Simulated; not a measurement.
Zinc-blende AlSb, treated with B3LYP (VWN-RPA form) (plane waves, PAW).

Numerical settings: plane-wave cutoff 520 eV, 8×8×8 k mesh, scalar-relativistic PAW data made under PBE.

Computed at the level's own relaxed cell.

Hill averages of the elastic tensor: K = 50.2 GPa, G = 33.4 GPa. Volume 30.364 Å³/atom, mean atomic mass 74.371 u.

Q: Work out the density, the sound velocities of a polycrystal and the elastic Debye temperature at this level.

A: ρ = 1.66054 × 74.371/30.364 = 4.067 g/cm³. v_l = √[(K + 4G/3)/ρ] = 4.826 km/s and v_t = √(G/ρ) = 2.866 km/s. The mean follows from 3/v_m³ = 1/v_l³ + 2/v_t³: v_m = 3.174 km/s. Θ_D = (ħ/k_B) v_m (6π²/V)^(1/3) = 76.38 K Å s/km × 3.174 × 1.2494 Å⁻¹ = 303 K, counting all atoms of the cell.
